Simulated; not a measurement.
Input (FCI/STO-3G):

Input:
```yaml
crystal:
  periodic: [false, false, false]
  atoms:
    - {symbol: N, position_ang: [-0.02699966, 0.15274597, -1.17841921]}
    - {symbol: N, position_ang: [0.06098592, -0.33245251, -0.09505232]}
    - {symbol: O, position_ang: [-0.02973799, 0.15724322, 1.11428760]}
basis:
  gaussian:
    orbitals: STO-3G
total_charge: -1
magnetization: {spin_polarized: true, initial_magnetization: 1}
correlation: {method: fci, electrons: outside_noble_gas}
```

End of the output:

```
integrals: 0.00 GiB planned
250 factors; integrals over basis functions are off by at most 4.2e-8 eV
mean field: 0.04 GiB planned
mean field evaluation 1: about -4922.7177 eV, gradient 2.5e1 eV
mean field evaluation 2: about -4922.8400 eV, gradient 2.6e1 eV
mean field evaluation 4: about -4926.4685 eV, gradient 2.5e0 eV
mean field evaluation 8: about -4926.6651 eV, gradient 7.0e-1 eV
mean field evaluation 16: about -4926.8881 eV, gradient 2.1e-3 eV
mean field evaluation 32: about -4914.5524 eV, gradient 2.4e1 eV
mean field evaluation 64: about -4926.4974 eV, gradient 1.6e0 eV
mean field evaluation 96: about -4925.2845 eV, gradient 4.3e-4 eV
mean field -4926.88471137 eV, -181.0596735804 hartree, gradient 2.3e-6 eV, S^2 1.070691; 9 other end points of the search recorded, 0 dependent functions left out
determinant -4926.88471137 eV, -181.0596735804 hartree, with singles and doubles -4931.31931865 eV, -181.2226423920 hartree
determinant -4925.28553963 eV, -181.0009051029 hartree, with singles and doubles -4928.87707466 eV, -181.1328915808 hartree
determinant -4924.80776736 eV, -180.9833472957 hartree, with singles and doubles -4928.20226986 eV, -181.1080929618 hartree
determinant -4923.85666331 eV, -180.9483948668 hartree, with singles and doubles -4926.74702868 eV, -181.0546138350 hartree
3 core orbitals not correlated
reference -4926.55648151 eV, -181.0476113554 hartree; 9, 8 occupied and 3, 4 virtual orbitals, 250 factors
configuration interaction: 0.05 GiB planned
state -4931.68969782 eV, -181.2362535754 hartree
Total energy: -4931.68969782 eV, -181.2362535754 hartree
```

The determinant is spin-contaminated: <S^2> is 1.07 against 0.75 for a pure state.
